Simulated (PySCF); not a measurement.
NO2, SMILES [O]N=O (connectivity only; charge and spin as stated), charge -1, multiplicity 1. Heavy atoms are numbered as in [O:1][N:2]=[O:3].

Geometry: r2SCAN-D4/def2-TZVPD. The spin state was assumed, not searched. The isomer is the one that the SMILES or the coordinates give; other isomers of the formula were not compared.

Method: r2SCAN/def2-TZVPD (PySCF).

Mulliken values depend strongly on the basis, most of all with diffuse functions as here. Atomic charges (e), one atom of each kind:

| atom | IAO | Mulliken | meta-Löwdin |
|---|---|---|---|
| O1 | -0.56 | -0.49 | -0.56 |
| N2 | 0.13 | -0.01 | 0.13 |
